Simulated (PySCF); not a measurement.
Predicted microwave data (PBE0-D3(BJ)/def2-TZVP geometry optimisation, gas phase (PySCF 2.14.0)) for one isomer of C4H8O:

```
Rotational constants : A = 12678, B = 3260, C = 2919 MHz
Dipole components    : |μa| = 1.67 D, |μb| = 0.49 D, |μc| = 0.30 D
Inertial defect      : -21.72 u·Å²
κ                    : -0.93
```

Problem. Which structure is it? (One computed conformer of each.)
A. `[OH:1][CH2:2][CH:3]1[CH2:4][CH2:5]1` with H–O1–C2–C3 -50°, O1–C2–C3–C4 83°
B. `[OH:1][CH:2]1[CH2:3][CH2:4][CH2:5]1` with H–O1–C2–C3 80°, O1–C2–C3–C4 139°, C2–C3–C4–C5 -21°, C3–C4–C5–C2 21°, O1–C2–C5–C4 -143° (cyclobutanol)
C. `[CH3:1][CH:2]([CH3:3])[CH:4]=[O:5]` with C1–C2–C4–O5 119°

Solution. A. It is OCC1CC1, a near-prolate asymmetric top, point group C1. The candidates at the same level (rigid rotor, commonest isotopes):

```csv
SMILES,A (MHz),B (MHz),C (MHz),μa (D),μb (D),μc (D),Δ (u·Å²),point group,rotor
OCC1CC1,12678,3260,2919,1.67,0.49,0.30,-21.72,C1,near-prolate asymmetric top
OC1CCC1,10308,4370,3468,0.31,1.05,1.02,-18.93,–,asymmetric top
CC(C)C=O,7779,3764,2845,2.84,0.00,0.63,-21.57,Cs,asymmetric top
```

`OC1CCC1` has B 34 % too high; `CC(C)C=O` has A 39 % too low. No structure here is proved a minimum.

Run times: 3 timed runs behind this (PBE0-D3(BJ)/def2-TZVP geometry optimisation; inputs of 13 atoms) took 72 s to 3.8 min of wall time each, on one thread of Arm Neoverse N1 or Arm Neoverse V2. The hosts were shared, so the times are rough.
